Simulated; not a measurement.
Molecular dynamics of BClO

Input:

```yaml
crystal:
  periodic: [false, false, false]
  atoms:
    - { symbol: O, position_ang: [1.039903, 0.618112, 0.639479] }
    - { symbol: B, position_ang: [0.123682, 0.073219, 0.076023] }
    - { symbol: Cl, position_ang: [-1.163585, -0.691321, -0.715502] }
basis:
  gaussian: { orbitals: def2-SVP }
hamiltonian:
  xc: b3lyp
  dispersion: d4
md:
  timestep: 2.0
  n_steps: 150
  ensemble: nvt_langevin
  temperature: 700.0
  initial_velocities: maxwell_boltzmann
  seed: 667085
  friction: 0.01
  temperature_schedule:
    - { n_steps: 37, end_temperature: 700.0 }
    - { n_steps: 113, end_temperature: 10.0 }
```

Command:

```bash
$ dft run input.yaml --threads 1 --pin off --max-ram 2048MiB --backend cpu --events-out ev --progress --plain --runs-dir out
```

It starts from a relaxed structure.

Output, in part (step lines, the closing report, with atoms numbered from 0):

```
md step     0: t =     0.00 fs  T =   466.7 K (target 700.0 K)  F+E_penalty+E_count = -15242.52111020 eV  E_kin = 0.180964 eV  (25 SCF iters)
[... lines left out ...]
Total energy: -15242.48484323 eV, -560.1509862613 hartree
Atom 0 at     0.562015     0.557951     0.936474 Å, force    -0.591823    -0.491512    -0.669345 eV/Å
Atom 1 at    -0.299741     0.107982     0.202547 Å, force     1.402380     0.947128     1.389000 eV/Å
Atom 2 at    -1.560654    -0.406764    -0.741206 Å, force    -0.810557    -0.455616    -0.719655 eV/Å
Dipole moment:    -0.392184    -0.205494    -0.334656 e Å
```

The steps, from the saved trajectory:

| time (fs) | T (K) | potential energy less start (eV) |
| --- | --- | --- |
| 0.0 | 467 | 0.000 |
| 10.0 | 506 | 0.189 |
| 20.0 | 276 | 0.161 |
| 30.0 | 588 | 0.114 |
| 40.0 | 468 | 0.107 |
| 50.0 | 417 | 0.143 |
| 60.0 | 309 | 0.154 |
| 70.0 | 388 | 0.051 |
| 80.0 | 525 | 0.049 |
| 90.0 | 604 | 0.064 |
| 100.0 | 356 | 0.140 |
| 110.0 | 488 | 0.101 |
| 120.0 | 544 | 0.063 |
| 130.0 | 495 | 0.142 |
| 140.0 | 268 | 0.198 |
| 150.0 | 322 | 0.161 |
| 160.0 | 550 | 0.057 |
| 170.0 | 339 | 0.068 |
| 180.0 | 268 | 0.083 |
| 190.0 | 112 | 0.103 |
| 200.0 | 270 | 0.065 |
| 210.0 | 329 | 0.006 |
| 220.0 | 198 | 0.058 |
| 230.0 | 144 | 0.081 |
| 240.0 | 109 | 0.069 |
| 250.0 | 190 | 0.044 |
| 260.0 | 212 | 0.005 |
| 270.0 | 108 | 0.043 |
| 280.0 | 147 | 0.031 |
| 290.0 | 145 | 0.030 |
| 300.0 | 135 | 0.036 |

The run went to its last step. The schedule's set-point averaged 239 K over the second half and the system 224 K. A run of 0.3 ps of so small a system gives no equilibrium averages.

The same pairs are bonded in the first frame and the last. Pairs count as bonded within 1.25 times the sum of covalent radii (0.12 Å more for H–H).

Last frame:

```xyz
3
Properties=species:S:1:pos:R:3
O 0.562 0.558 0.936
B -0.300 0.108 0.203
Cl -1.561 -0.407 -0.741
```

The run took 5.4 min on 1 CPU thread of a shared host.
